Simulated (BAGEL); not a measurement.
# C5H8 (2,3-pentadiene): HF/6-31G(d) (density fitting with cc-pvqz-jkfit, spherical functions)

Aim: the energy change on altering one bond length of C5H8 (2,3-pentadiene) at HF/6-31G* (density fitting with cc-pvqz-jkfit, spherical functions), from 2 runs. 

The results are computed with BAGEL 1.2.2.

1 further run of the same task is left out (set aside as unsound or not needed). Runs told in other sessions of the task aren't counted.

## (1) The molecule

C5H8: 13 atoms, total charge 0, spin state singlet. As SMILES, `CC=C=CC`. Geometry: relaxed at PBE0-D4/def2-TZVP.

Bond lengths: C1–C2 1.498 Å, C2–C3 1.302 Å, C3–C4 1.302 Å, C4–C5 1.498 Å, C1–H6 1.094 Å, C1–H7 1.090 Å, C1–H8 1.094 Å, C2–H9 1.089 Å, C4–H10 1.089 Å, C5–H11 1.090 Å, C5–H12 1.094 Å, C5–H13 1.094 Å. Some angles: C1–C2–C3 124.9°, C2–C3–C4 179.7°, C3–C4–C5 124.9°, C1–C2–H9 117.0°, C3–C2–H9 118.1°, C2–C1–H6 110.8°, C2–C1–H7 111.2°, C2–C1–H8 110.8°, C3–C4–H10 118.1°, C5–C4–H10 117.0°.

## (2) A single-point energy at HF/6-31G(d) (density fitting with cc-pvqz-jkfit, spherical functions)

hf.json

```json
{ "bagel": [

{
  "title": "molecule",
  "basis": "6-31gs.json",
  "df_basis": "cc-pvqz-jkfit",
  "angstrom": "true",
  "geometry": [
    { "atom": "C", "xyz": [   -1.343300,    0.258450,    1.910400 ] },
    { "atom": "C", "xyz": [    0.052700,    0.058430,    1.405360 ] },
    { "atom": "C", "xyz": [    0.436390,    0.259500,    0.177050 ] },
    { "atom": "C", "xyz": [    0.813970,    0.456760,   -1.053760 ] },
    { "atom": "C", "xyz": [    0.797240,   -0.582990,   -2.131960 ] },
    { "atom": "H", "xyz": [   -1.743130,   -0.671330,    2.326210 ] },
    { "atom": "H", "xyz": [   -2.006850,    0.592460,    1.112610 ] },
    { "atom": "H", "xyz": [   -1.363890,    1.003340,    2.711670 ] },
    { "atom": "H", "xyz": [    0.796120,   -0.278280,    2.126890 ] },
    { "atom": "H", "xyz": [    1.172370,    1.448140,   -1.328280 ] },
    { "atom": "H", "xyz": [    0.423230,   -1.535100,   -1.755230 ] },
    { "atom": "H", "xyz": [    1.802160,   -0.741420,   -2.534860 ] },
    { "atom": "H", "xyz": [    0.163010,   -0.267940,   -2.966080 ] }
  ]
},
{ "title": "hf" },
{ "title": "print", "file": "orbitals.molden", "orbitals": "true" }

]}
```

The basis set 6-31G* is read from a file made from the Basis Set Exchange's data (not shown).

On the command line:

```console
$ BAGEL_NUM_THREADS=1 BAGEL hf.json > hf.out
```

Log:

```text
* using 1 threads per process

  ===============================================================
  ===============================================================

  *** Geometry ***

  { "atom" : "C", "xyz" : [     -2.538469,      0.488400,      3.610133 ] },
  { "atom" : "C", "xyz" : [      0.099589,      0.110417,      2.655746 ] },
  { "atom" : "C", "xyz" : [      0.824658,      0.490384,      0.334576 ] },
  { "atom" : "C", "xyz" : [      1.538180,      0.863151,     -1.991318 ] },
  { "atom" : "C", "xyz" : [      1.506565,     -1.101691,     -4.028821 ] },
  { "atom" : "H", "xyz" : [     -3.294038,     -1.268630,      4.395900 ] },
  { "atom" : "H", "xyz" : [     -3.792397,      1.119587,      2.102528 ] },
  { "atom" : "H", "xyz" : [     -2.577379,      1.896038,      5.124314 ] },
  { "atom" : "H", "xyz" : [      1.504449,     -0.525873,      4.019240 ] },
  { "atom" : "H", "xyz" : [      2.215458,      2.736588,     -2.510085 ] },
  { "atom" : "H", "xyz" : [      0.799789,     -2.900919,     -3.316904 ] },
  { "atom" : "H", "xyz" : [      3.405589,     -1.401081,     -4.790191 ] },
  { "atom" : "H", "xyz" : [      0.308044,     -0.506333,     -5.605079 ] },

  Number of auxiliary basis functions:      938

  Since a DF basis is specified, we compute 2- and 3-index integrals:
    o Being stored without compression. Storage requirement is 0.055 GB

  Number of basis functions:       86
  Number of electrons      :       38

    * METHOD: MOLECULE                             1.08

  *** RHF ***

  === Nuclear Repulsion ===
   152.8836917114

      * DIIS with orbital gradients will be used.

  === RHF iteration (6-31gs.json) ===
      0       -193.81079426          0.01381044           0.14
      1       -193.92376762          0.00443635           0.14
      2       -193.93491777          0.00142118           0.15
      3       -193.93618595          0.00016127           0.14
      4       -193.93620534          0.00007843           0.15
      5       -193.93620903          0.00001408           0.15
      6       -193.93620929          0.00000640           0.15
      7       -193.93620933          0.00000242           0.15
      8       -193.93620934          0.00000051           0.15
      9       -193.93620934          0.00000012           0.15
     10       -193.93620934          0.00000003           0.15
     11       -193.93620934          0.00000001           0.15
    * SCF iteration converged.

    * Permanent dipole moment:
           (    0.047463,     0.028259,     0.019244) a.u.

    * METHOD: HF                                   2.06

    * METHOD: PRINT                                0.02

  ===============================================================
```

It took 3.3 s on 1 thread of Arm Neoverse V1, shared host; peak memory 0.2 GiB.

## (3) The distorted shape

hf.json

```json
{ "bagel": [

{
  "title": "molecule",
  "basis": "6-31gs.json",
  "df_basis": "cc-pvqz-jkfit",
  "angstrom": true,
  "geometry": [
    { "atom": "C", "xyz": [      -1.494001,       0.282209,       1.970820 ] },
    { "atom": "C", "xyz": [      -0.098001,       0.082189,       1.465780 ] },
    { "atom": "C", "xyz": [       0.285689,       0.283259,       0.237470 ] },
    { "atom": "C", "xyz": [       0.663269,       0.480519,      -0.993340 ] },
    { "atom": "C", "xyz": [       0.646539,      -0.559231,      -2.071540 ] },
    { "atom": "H", "xyz": [      -1.893831,      -0.647571,       2.386630 ] },
    { "atom": "H", "xyz": [      -2.157551,       0.616219,       1.173030 ] },
    { "atom": "H", "xyz": [      -1.514591,       1.027099,       2.772090 ] },
    { "atom": "H", "xyz": [       0.645419,      -0.254521,       2.187310 ] },
    { "atom": "H", "xyz": [       1.021669,       1.471899,      -1.267860 ] },
    { "atom": "H", "xyz": [       0.272529,      -1.511341,      -1.694810 ] },
    { "atom": "H", "xyz": [       1.802160,      -0.741420,      -2.534860 ] },
    { "atom": "H", "xyz": [       0.012309,      -0.244181,      -2.905660 ] }
  ]
},

{
  "title": "hf"
},

{
  "title": "print",
  "file": "orbitals.molden",
  "orbitals": true
}

]}
```

The basis set 6-31G* is read from a file made from the Basis Set Exchange's data (not shown).

On the command line:

```console
$ BAGEL_NUM_THREADS=1 BAGEL hf.json > hf.out
```

Log:

```text
* using 1 threads per process

  ===============================================================
  ===============================================================

  *** Geometry ***

  { "atom" : "C", "xyz" : [     -2.823253,      0.533298,      3.724310 ] },
  { "atom" : "C", "xyz" : [     -0.185195,      0.155315,      2.769923 ] },
  { "atom" : "C", "xyz" : [      0.539874,      0.535282,      0.448753 ] },
  { "atom" : "C", "xyz" : [      1.253397,      0.908049,     -1.877141 ] },
  { "atom" : "C", "xyz" : [      1.221782,     -1.056793,     -3.914643 ] },
  { "atom" : "H", "xyz" : [     -3.578822,     -1.223732,      4.510077 ] },
  { "atom" : "H", "xyz" : [     -4.077180,      1.164485,      2.216705 ] },
  { "atom" : "H", "xyz" : [     -2.862162,      1.940936,      5.238491 ] },
  { "atom" : "H", "xyz" : [      1.219665,     -0.480975,      4.133417 ] },
  { "atom" : "H", "xyz" : [      1.930675,      2.781486,     -2.395908 ] },
  { "atom" : "H", "xyz" : [      0.515005,     -2.856021,     -3.202727 ] },
  { "atom" : "H", "xyz" : [      3.405589,     -1.401081,     -4.790191 ] },
  { "atom" : "H", "xyz" : [      0.023261,     -0.461435,     -5.490902 ] },

  Number of auxiliary basis functions:      938

  Since a DF basis is specified, we compute 2- and 3-index integrals:
    o Being stored without compression. Storage requirement is 0.055 GB

  Number of basis functions:       86
  Number of electrons      :       38

    * METHOD: MOLECULE                             1.11

  *** RHF ***

  === Nuclear Repulsion ===
   152.2941356908

      * DIIS with orbital gradients will be used.

  === RHF iteration (6-31gs.json) ===
      0       -193.79653979          0.01379341           0.16
      1       -193.90918526          0.00450122           0.15
      2       -193.92065949          0.00146515           0.15
      3       -193.92199837          0.00017723           0.15
      4       -193.92202060          0.00008251           0.15
      5       -193.92202483          0.00001489           0.15
      6       -193.92202512          0.00000695           0.15
      7       -193.92202517          0.00000259           0.15
      8       -193.92202518          0.00000057           0.15
      9       -193.92202518          0.00000015           0.15
     10       -193.92202518          0.00000005           0.15
     11       -193.92202518          0.00000001           0.15
     12       -193.92202518          0.00000001           0.15
    * SCF iteration converged.

    * Permanent dipole moment:
           (    0.116629,     0.010974,    -0.035659) a.u.

    * METHOD: HF                                   2.28

    * METHOD: PRINT                                0.02

  ===============================================================
```

Wall time 3.6 s (1 thread of Arm Neoverse V1, shared host); peak memory 0.2 GiB.

## (4) Outcome

Level: HF/6-31G* (density fitting with cc-pvqz-jkfit, spherical functions).

| quantity | value |
| --- | --- |
| first shape: total energy | -193.93621 Eh |
| first shape: dipole moment | 0.15 D |
| first shape: HOMO energy | -9.50 eV |
| first shape: LUMO energy | 5.18 eV |
| first shape: HOMO–LUMO gap | 14.68 eV |
| distorted shape: total energy | -193.92203 Eh |
| distorted shape: dipole moment | 0.31 D |
| distorted shape: HOMO energy | -9.48 eV |
| distorted shape: LUMO energy | 4.98 eV |
| distorted shape: HOMO–LUMO gap | 14.46 eV |
| energy change with the C5–H12 bond stretched from 1.094 to 1.258 Å | 0.386 eV |

**Reading.** With the C5–H12 bond stretched from 1.094 to 1.258 Å the energy rises by 0.39 eV (8.9 kcal/mol). The first shape isn't relaxed at this level, so the change isn't measured from a minimum.
